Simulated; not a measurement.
System: rock-salt SrS. Method: PBE (plane waves, PAW).

A relaxed, unreconstructed slab of the (100) face has 8 atoms, two equal faces of 18.346 Å² each and an energy of -17801.5796 eV. A bulk cell of 4 atoms with the same orientation and in-plane k mesh has -8901.2296 eV. Energies are extrapolated to zero smearing.

Run with plane-wave cutoff 500 eV, 6×6×1 k mesh (along the axes of the cell as run), gaussian smearing 0.02 eV, scalar-relativistic PAW data made under PBE.

Worked out: γ = (E_slab − N E_bulk per atom)/2A = [-17801.5796 − 8 × (-8901.2296/4)]/(2 × 18.346) = 0.0240 eV/Å². With 16.022 J/m² per eV/Å² this is 0.38 J/m², or 0.44 eV per surface cell and face.
